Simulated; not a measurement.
# One elementary step

Start structure (C₂H₆O₃, singlet), relaxed at PBE0-D4/def2-TZVP:

H1  (1.220, 0.510, 0.022)
C2  (0.421, 0.986, -0.543)
C3  (-0.829, 0.180, -0.440)
O4  (-1.811, 0.657, -1.215)
O5  (-0.991, -0.796, 0.253)
H6  (0.535, -1.263, 1.301)
O7  (1.429, -1.262, 1.676)
H8  (0.231, 1.987, -0.148)
H9  (0.701, 1.100, -1.591)
H10  (-2.580, 0.086, -1.078)
H11  (1.673, -2.185, 1.762)
(Å)

The step: C₂H₄O₂ (CC(=O)O) + H₂O → C₂H₄O₂ (C=C(O)O) + H₂O; bonds formed: H1–O7, O5–H6; bonds broken: H1–C2, H6–O7. Program: an electronic-structure code. Basis: def2-TZVPP and def2-QZVPP. Cores are frozen in the correlated methods. Extrapolation: Hartree–Fock as exp(−7.88 √X), correlation as X^−2.97. Energies below are by CCSD(T) at an estimated basis limit (MP2 extrapolated from triple and quadruple zeta, plus CCSD(T) − MP2 in triple zeta).

Q: What are the electronic barrier and the energy of the step, from the start structure to the end structure? (An estimate is asked for; the value comes from the calculation.)

A: By the calculation: Barrier 48.35 kcal/mol; step energy 25.86 kcal/mol (uphill); reverse barrier, their difference, 22.49 kcal/mol. Barrier and step energy count from the start structure, the reverse barrier from the end structure.

The saddle point: One imaginary mode of 1641i cm⁻¹.
| pair | start (Å) | saddle (Å) | end (Å) |
| --- | --- | --- | --- |
| H1–O7 | 2.43 | 1.17 | 0.97 |
| O5–H6 | 1.91 | 1.21 | 0.98 |
| H1–C2 | 1.09 | 1.51 | 2.63 |
| H6–O7 | 0.97 | 1.21 | 1.79 |

Zero-point energy (harmonic, PBE0-D4): ZPE is 54.23 kcal/mol at the start and 51.40 kcal/mol at the saddle, so the barrier goes from 48.35 to 45.51 kcal/mol.

The T1 diagnostic stays at or below 0.015.

For scale, one of the runs: CCSD(T)/def2-TZVPP, 239 basis functions, launched by `dft run in.yaml --threads 4 --pin off --events-out ev --progress --plain --max-ram 9574MiB`. Hardware: 4 CPU threads of an Intel Xeon Platinum 8259CL, shared host. Wall time 110 s; peak host memory 5.1 GiB.
